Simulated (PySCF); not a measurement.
Structure problem from calculated spectra and properties.

Formula: C5H6.

| Quantity | Value |
| --- | --- |
| 13C NMR | chemical shifts (computed TMS as zero) by class: 152.7 (1 C), 117.7 (1 C), 85.9 (1 C), 84.9 (1 C), 22.0 (1 C) ppm [GIAO PBE0/pcSseg-1] |
| Couplings | largest of the computed one-bond spin–spin couplings (means over like bonds): 13C–1H +274.3, 13C–13C +201.3, 13C–1H +169.0, 13C–1H +163.1, 13C–1H +133.6 (×3), 13C–13C +100.1, 13C–13C +79.6, 13C–13C +47.1 Hz [B3LYP/pcJ-1, spin–dipole term left out] |
| Rotational structure | rotational constants A, B, C: 38.333, 2.243, 2.147 GHz [PBE0-D3(BJ)/def2-SVP] |
| Dipole | 1.13 D [PBE0/pcSseg-1] |
| 1H NMR | chemical shifts (computed TMS as zero) by class: 6.42 (1 H), 5.58 (1 H), 2.93 (1 H), 1.89 (3 H) ppm [GIAO PBE0/pcSseg-1] |

Gas-phase values; electronic properties from PySCF, density fitting. Levels stand in brackets. Geometry: PBE0-D3(BJ)/def2-SVP; no solvent, vibrations or thermal averaging. NMR values are class means; diastereotopic atoms form classes of their own.

**Question.** What is the compound? Reason from the data.

**Answer.** Numbering: `[CH:1]#[C:2]/[CH:3]=[CH:4]/[CH3:5]`. Its formula, C5H6, gives 3 degrees of unsaturation: 0 rings and 3 π bonds in the structure found. 5 carbons fall into 5 classes; from least to most shielded: alkene CH carbon [C4] (152.7 ppm), alkene CH carbon [C3] (117.7 ppm), terminal alkyne carbon [C1] (85.9 ppm), alkyne carbon [C2] (84.9 ppm), allylic carbon [C5] (22.0 ppm). Hydrogen classes from least to most shielded: 1 H on an alkene CH carbon, C4 (6.42 ppm), 1 H on an alkene CH carbon, C3 (5.58 ppm), 1 H on a terminal alkyne carbon, C1 (2.93 ppm), 3 H on an allylic carbon, C5 (1.89 ppm). The couplings run between: +274.3 Hz, terminal alkyne carbon [C1] and its hydrogen; +201.3 Hz, terminal alkyne carbon [C1] and alkyne carbon [C2]; +169.0 Hz, alkene CH carbon [C3] and its hydrogen; +163.1 Hz, alkene CH carbon [C4] and its hydrogen; +133.6 Hz, allylic carbon [C5] and its hydrogen (with 2 like pairs); +100.1 Hz, alkyne carbon [C2] and alkene CH carbon [C3]; +79.6 Hz, alkene CH carbon [C3] and alkene CH carbon [C4]; +47.1 Hz, alkene CH carbon [C4] and allylic carbon [C5]. The optimised geometry has point group Cs and is an asymmetric top. Structure: `C#C/C=C/C`. Computed isomers that give other values at the same levels: `C=CC1C=C1` (13C chemical shifts (computed TMS as zero) by class: 156.6 (1 C), 123.5 (2 C), 119.1 (1 C), 25.1 (1 C) ppm); `C=C1C=C1C` (13C chemical shifts (computed TMS as zero) by class: 149.7 (1 C), 132.5 (1 C), 127.9 (1 C), 62.0 (1 C), 12.8 (1 C) ppm); `C#CC(=C)C` (rotational constant A: 9.364 GHz; this holds for the one conformer computed). The assignments are read from this structure; whether some other isomer fits the data as well wasn't checked.

Wall time of the runs with 11 atoms in the input: PBE0/pcSseg-1 NMR shielding (3 runs), 5.5 to 8.1 s each; B3LYP/pcJ-1 indirect spin-spin coupling, 16 s; PBE0-D3(BJ)/def2-SVP geometry optimisation (2 runs), 18 to 29 s each. They ran on one thread of Arm Neoverse V1 or Intel Xeon Platinum 8259CL (where recorded). This isn't a like-for-like benchmark. Some hosts were shared with other jobs, which can slow a run.
